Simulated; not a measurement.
# Smallest direct gap on the k points sampled of rock-salt MgSe at several levels of theory

No measured value is used here.

| level (code) | value (eV) |
|---|---|
| LDA | ___ |
| PBE | ___ |
| PBEsol | 2.47 |
| PBEsol+SOC | 2.33 |
| RPBE | ___ |
| r²SCAN+SOC | 3.35 |
| HSE06+SOC | ___ |
| PBE0 | 4.22 |
| r²SCANh | 4.00 |
| Hartree–Fock | 10.13 |
| G0W0@LDA | 3.80 |
| G0W0@PBE | 3.91 |

**Question.** Some entries are withheld; supply them.

**Answer.** 
- LDA, value (eV): 2.35
- PBE, value (eV): 2.57
- RPBE, value (eV): 2.73
- HSE06+SOC, value (eV): 3.42

At these levels the smallest gap is indirect and lower: LDA 1.65, PBE 1.82, PBEsol 1.77, PBEsol+SOC 1.63, RPBE 1.95, r²SCAN+SOC 2.35, HSE06+SOC 2.52, PBE0 3.36, r²SCANh 3.01, Hartree–Fock 8.64, G0W0@LDA 3.11, G0W0@PBE 3.21 eV. Computed values are for a static lattice. Levels without +SOC have no spin–orbit coupling; where heavier elements are present it shifts gaps, mostly down, and can invert bands.  Values are at the measured cell. Cutoffs and k meshes differ between the levels. The program's density-functional and Hartree–Fock values are scalar-relativistic unless marked +SOC, with PAW data made under PBE.
